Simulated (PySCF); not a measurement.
Several structures and their simulated spectra, in scrambled order.

A. SMILES C=CC(F)(F)F
B. SMILES C=CC#CC
C. ethyl vinyl ether (C=COCC)
D. `CCC(=O)CC`

Spectrum 1. 1H NMR (500 MHz, computed): δ 6.35 (m, 1H), 6.15 (m, 1H), 6.00 (m, 1H). 13C{1H} NMR (computed): δ 135.8 (CH), 131.8 (C), 131.0 (CH2).

Spectrum 2. 1H NMR (500 MHz, computed): δ 2.35 (q, 4H), 1.10 (t, 6H). 13C{1H} NMR (computed): δ 215.4 (C), 39.7 (CH2), 9.5 (CH3).

Spectrum 3. 1H NMR (500 MHz, computed): δ 6.03 (m, 1H), 5.91 (m, 1H), 5.68 (m, 1H), 2.18 (s, 3H). 13C{1H} NMR (computed): δ 134.0 (CH2), 125.9 (CH), 97.7 (C), 85.7 (C), 5.8 (CH3).

Spectrum 4. 1H NMR (500 MHz, computed): δ 6.77 (m, 1H), 4.12 (m, 1H), 4.02 (m, 1H), 3.71 (q, 2H), 1.40 (t, 3H). 13C{1H} NMR (computed): δ 160.2 (CH), 86.7 (CH2), 64.5 (CH2), 17.1 (CH3).

Computed data (PySCF 2.14.0 with density-fitted response routines): shielding tensors at PBE0/pcSseg-1 (GIAO), structure optimised with GFN2-xTB. One averaged value for each set of equivalent atoms, relativity neglected, isolated molecule, a single conformation.

Shifts are taken against calculated references (same method and geometry level): 1H (σ = 31.72 ppm), 13C (σ = 186.93 ppm) vs TMS. Splittings of carbon signals by F and P are missing where no couplings were computed. Where no couplings were computed, multiplicities follow the n + 1 count of equivalent neighbours, and m marks all less simple cases (inequivalent or close neighbours, rings, F or P nearby). Shifts are as computed. Against solution values, carbons near 30 ppm lie about +3 ppm off and those near 130 ppm about +5 ppm. Of 246 compounds with measured shifts, 49 miss one by over three times the rms of a fit or turn the order of signals round; such compounds aren't used in these exercises.

Question: Match each spectrum to its structure.

Answer: 1–A, 2–D, 3–B, 4–C.

- Spectrum 1 (A): 3 13C signals; δC 135.8 is an alkene CH; δC 131.8 is a CF3 carbon.
- Spectrum 2 (D): 3 13C signals; δC 215.4 is a ketone carbonyl carbon; δC 39.7 is an sp3 CH2 α to a carbonyl.
- Spectrum 3 (B): 5 13C signals; δC 134.0 is a terminal =CH2 carbon; δC 125.9 is an alkene CH.
- Spectrum 4 (C): 4 13C signals; δC 160.2 is an alkene carbon bearing oxygen; δC 86.7 is a β carbon of an enol-ether or enamine type C=C.

Timing: 4 timed runs behind this (PBE0/pcSseg-1 NMR shielding; inputs of 9 to 16 atoms) took 7.7 to 25 s of wall time each, on one thread of Intel Xeon at 2.3 GHz (where recorded). Some hosts were shared with other jobs, which can slow a run.
